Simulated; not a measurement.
Seven cases of atomisation energy of first-row species (electronic energies, kcal/mol); geometries: B3LYP-D3(BJ)/def2-TZVP. The cases were drawn at random from those of this class that have a high level and all functionals, leaving out states under which another spin lies or may lie. Left out are anions, K, Ca, elements past Kr, ionisation of Li, Na and Mg, pi-pi* triplets of linear molecules and other triplets made from a closed-shell parent. Runs that doubt their state, and full CI more than 15 mEh from coupled cluster, are set aside; a case stays where another high level and all functionals remain. AFQMC serves as high level only in triple zeta or larger, with a steady walk, a bar under 0.8 kcal/mol and agreement with other high levels or trials where they ran; where none ran, an unstable determinant or (outside 3d species) a high T1 diagnostic also bars it, so strongly correlated cases are thinned. No case was kept or dropped by the size of a functional's miss. High levels with a bar over 0.5 kcal/mol are left out too, and the seventh case lies inside the range of the six. Affinities count positive where energy is released, gaps as the second state minus the first. r2SCAN is by the program in def2-TZVPD. High levels: P = CCSD(T)/CBS(cc-pVQZ,cc-pV5Z) + [CCSDT(Q) - CCSD(T)]/cc-pVDZ + core + X2C; Q = CCSD(T)/CBS(cc-pVQZ,cc-pV5Z) + [CCSDT(Q) - CCSD(T)]/cc-pVQZ + [FCI - CCSDT(Q)]/cc-pVDZ + core + X2C; R = CCSD(T)/CBS(cc-pVQZ,cc-pV5Z) + [CCSDT(Q) - CCSD(T)]/cc-pVTZ + core + X2C; S = CCSD(T)/CBS(cc-pVTZ,cc-pVQZ) + [CCSDT(Q) - CCSD(T)]/cc-pVDZ + core + X2C; T = CCSD(T)/CBS(cc-pVTZ,cc-pVQZ) + [CCSDT(Q) - CCSD(T)]/cc-pVTZ + core + X2C. Radicals and triplets start from unrestricted determinants; spin-orbit coupling is neglected. CBS(X,Y): correlation extrapolated as X^-3, Hartree-Fock from the larger set (Q,5: extrapolated as (X+1)exp(-9√X)). A bracket is a step between two methods taken in the basis named. Functionals run without relativity, which enters their misses. 'core' is core correlation in cc-pwCVTZ, 'X2C' scalar relativity in cc-pVTZ-DK, both at CCSD(T). Full CI freezes restricted core orbitals, also for open shells; the composite that ends in it estimates full CI at the basis-set limit. For partners of very few electrons the exact lower level stands in for a higher one.

| case | r2SCAN | level | high level |
|---|---|---|---|
| C2H3BO2 (SMILES OB(O)C#C) | 888.3 | S | 889.4 |
| CH3 (SMILES [CH3], doublet) | 310.8 | Q | 307.7 |
| CHF3 (SMILES FC(F)F) | 460.8 | P | 460.0 |
| NH2 (SMILES [NH2], doublet) | 182.5 | Q | 182.6 |
| C2H8N2 (ethane-1,2-diamine, SMILES NCCN) | 1036.1 | S | 1045.0 |
| N2O (SMILES [O-][N+]#N) | 275.1 | R | 270.6 |
| CH4B (SMILES B[CH2], doublet) | 494.0 | T | withheld |

Question: Fit a straight line from r2SCAN to the high level over the first six rows by least squares, predict the seventh, and compare with the calculation.

Answer: Means: r2SCAN 525.60, high level 525.88. Sxx = 622967, Sxy = 629721, slope 1.0108, intercept -5.39 kcal/mol; residual standard deviation 3.1 kcal/mol. Seventh row: 1.0108·(494.0) -5.39 = 493.9 kcal/mol. The calculation gave 487.7 kcal/mol: the line differs from it by +6.2, r2SCAN itself by +6.3.
